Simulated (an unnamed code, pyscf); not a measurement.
H₃Si–O–PH₂ → HO–SiH₂–PH₂, a concerted two-bond exchange on the singlet surface: O–P, H–Si broken, P–Si, H–O formed. Single points on ωB97X-D3(BJ)/def2-SVP structures (PySCF, gas phase). Wave-function energies: unnamed code, frozen core, RHF or UHF references. In kJ/mol, from the reactant's lowest minimum found.

```csv
level,barrier,reaction energy
ωB97X-D3(BJ)/def2-TZVP,458.36,-32.76
PBE0-D3(BJ)/def2-TZVP,406.70,-39.14
CCSD(T)/cc-pV(D+d)Z,419.38,-33.43
CCSDT(Q)/cc-pV(D+d)Z,413.25,-33.79
CCSD(T)/cc-pV(T+d)Z,423.23,-30.54
CCSD(T)/cc-pV(Q+d)Z,423.22,-30.55
```

In cc-pV(D+d)Z, going from CCSD(T) to CCSDT(Q) shifts the barrier by -6.13 and the reaction energy by -0.36 kJ/mol. With HF in the quadruple-zeta basis and the correlation energy extrapolated as X⁻³ from X = 3, 4, CCSD(T) gives 421.18 and -32.00; adding the double-zeta shift gives ΔE‡ = 415.06 and ΔE = -32.36 kJ/mol, without core correlation, relativity or geometry relaxation at these levels. On the reactant side the descent ends in a point that may be a rotor saddle (no frequency run), 4.70 kJ/mol over the lowest minimum found and 453.66 kJ/mol under the saddle at ωB97X-D3(BJ)/def2-TZVP. The same reactants have a lower exit, to O=PH + SiH₄ (barrier +250.81 kJ/mol at ωB97M-D3(BJ)/def2-TZVP, against +453.01 kJ/mol here). This is the saddle that the search found; another between the same sides may lie lower. A restricted solution here is unstable towards spin polarisation, so biradical character is likely and single-reference numbers are less safe.
